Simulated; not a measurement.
System: rock-salt CsF. Method: LC-ωPBE (PAW).

Settings: plane-wave cutoff 460 eV, 8×8×8 k mesh, Fermi–Dirac smearing 0.01 eV, scalar-relativistic PAW data made under PBE.

Response to compression and expansion:

```csv
V (Å³/atom),P (GPa),direct gap at Γ (eV),smallest gap on the k mesh (eV)
26.544,1.20,13.315,12.739
27.156,0.59,13.196,12.664
27.706,0.12,13.093,12.599
28.549,-0.50,12.942,12.502
29.245,-0.94,12.824,12.425
```

The fundamental gap (12.58 eV at the equilibrium volume, on the SCF mesh) lies elsewhere than Γ–Γ.

Spin–orbit coupling is not included.

The program is a first-principles code.
